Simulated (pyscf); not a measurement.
O=Nb(OH)(OH)–OH (SMILES [O]=[Nb]([OH])([OH])[OH]) + H₂ (SMILES [H][H]) → HO–NbH(OH)(OH)–OH (SMILES [OH][NbH]([OH])([OH])[OH]) (addition across a multiple bond or ene-type step; singlet surface; H–H broken, H–O, H–Nb formed). Single points on ωB97X-D3(BJ)/def2-SVP structures (PySCF, gas phase). Rate constants from transition-state theory at the high-pressure limit, ωB97M-D3(BJ)/def2-TZVP energies (ideal gas, 1 atm, RRHO with modes under 100 cm⁻¹ raised to 100, one conformer, R ln 2 for chiral ones without a mode under 150 cm⁻¹; no tunnelling), k in cm³ molecule⁻¹ s⁻¹.

| T (K) | 1000/T | log10 k |
|---|---|---|
| 298 | 3.354 | -39.69 |
| 600 | 1.667 | ? |
| 900 | 1.111 | -20.81 |
| 1200 | 0.833 | -18.37 |

Problem. Fit an Arrhenius line to the three values, give the activation energy, and predict k at 600 K.

Solution. Least squares gives log10 k = -11.38 − 8.44 × 1000/T, so Ea = 8.44 × ln 10 × 1.987 = 38.6 kcal/mol, against an electronic barrier of 36.4. At 600 K the line gives -25.45; the computed value is -25.54 (ΔG‡ = 53.7 kcal/mol), a factor 1.2 under the line, since the plot is curved. At the saddle there is also a short H–Nb contact that neither side keeps. One saddle was located; it need not be the lowest between these sides. Elements past Kr carry the def2 core potentials, without spin-orbit coupling.
